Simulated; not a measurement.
Input file:

```yaml
crystal:
  periodic: [false, false, false]
  atoms:
    - {symbol: Si, position_ang: [0.000000, 0.000000, 0.491574]}
    - {symbol: C, position_ang: [0.000000, 0.000000, -1.176602]}
    - {symbol: H, position_ang: [0.000000, 1.247023, 1.286284]}
    - {symbol: H, position_ang: [0.000000, -1.247023, 1.286284]}
    - {symbol: H, position_ang: [0.000000, 0.000000, -2.249409]}
basis:
  gaussian: {orbitals: 6-31G}
total_charge: 1
magnetization: {spin_polarized: true, initial_magnetization: 2}
hamiltonian: {xc: {name: PBE}}
correlation: {method: ccsd, electrons: outside_noble_gas}
```

```sh
$ dft run in.yaml --threads 1 --pin off --events-out ev --progress --plain --max-ram 2393MiB
```

Log:

```
363 factors; integrals over basis functions are off by at most 2.4e-4 eV
mean field evaluation 1: about -8934.4164 eV, gradient 3.8e1 eV
mean field evaluation 2: about -8934.4059 eV, gradient 3.8e1 eV
mean field evaluation 4: about -8940.7085 eV, gradient 1.7e1 eV
mean field evaluation 8: about -8943.3227 eV, gradient 2.0e-1 eV
mean field evaluation 16: about -8943.3231 eV, gradient 3.9e-6 eV
mean field evaluation 32: about -8931.9148 eV, gradient 2.2e1 eV
mean field -8943.32306947 eV, -328.6610608009 hartree, gradient 3.9e-6 eV, S^2 2.005712; 2 other end points of the search recorded, 0 dependent functions left out
6 core orbitals not correlated: weight in the atoms' cores, before any rotation towards them, 1.000 or more for the frozen orbitals, at most 0.000 for the correlated occupied ones
reference -8926.68539337 eV, -328.0496374817 hartree; 6, 4 occupied and 16, 18 virtual orbitals, 363 factors
second order -2.71933344 eV of doubles, -0.27033906 eV of singles
cycle   1  -3.37693829 eV  change   -3.9e-1 eV  update   5.4e-2
cycle   2  -3.56437951 eV  change   -1.9e-1 eV  update   2.1e-2
cycle   3  -3.59584964 eV  change   -3.1e-2 eV  update   6.8e-3
cycle   4  -3.59933272 eV  change   -3.5e-3 eV  update   2.7e-3
cycle   5  -3.60014071 eV  change   -8.1e-4 eV  update   9.2e-4
cycle   6  -3.60021271 eV  change   -7.2e-5 eV  update   2.2e-4
cycle   7  -3.60022237 eV  change   -9.7e-6 eV  update   7.5e-5
cycle   8  -3.60023024 eV  change   -7.9e-6 eV  update   2.4e-5
cycle   9  -3.60022852 eV  change    1.7e-6 eV  update   1.0e-5
Total energy: -8930.28562189 eV, -328.1819434395 hartree
```

Ran on 1 thread of AMD EPYC 9R45, shared host: 0.57 s wall, 0.17 GiB peak host memory.
